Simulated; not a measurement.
NO2, charge -1, singlet, at a GFN2-xTB geometry (a state made from the parent by changing its charge) (a gas-phase anion, which may not be bound at this level); HF/STO-3G.

The program was given this input:
Input:
```yaml
crystal:
  periodic: [false, false, false]
  atoms:
    - {symbol: O, position_ang: [1.08426907, -0.21140789, -0.00015868]}
    - {symbol: N, position_ang: [0.00420718, 0.46024537, 0.01152242]}
    - {symbol: O, position_ang: [-1.08795035, -0.19130681, -0.00992344]}
basis:
  gaussian:
    orbitals: STO-3G
hamiltonian:
  xc: hf
total_charge: -1
```

Q: Predict the main parts of the log of this run.

A: 
```
Functional definition: HF
216 factors; integrals over basis functions are off by at most 2.6e-5 eV
mean field evaluation 1: about -5470.5646 eV, gradient 3.3e1 eV
mean field evaluation 2: about -5470.7084 eV, gradient 3.3e1 eV
mean field evaluation 4: about -5473.8804 eV, gradient 1.4e0 eV
mean field evaluation 8: about -5473.8935 eV, gradient 5.2e-2 eV
mean field -5473.89351198 eV, -201.1618762270 hartree, gradient 1.2e-5 eV, S^2 0.000000; 0 other end points of the search recorded, 0 dependent functions left out
reference -5473.89351198 eV, -201.1618762270 hartree; 12, 12 occupied and 3, 3 virtual orbitals, 216 factors
Total energy: -5473.89351198 eV, -201.1618762270 hartree
```
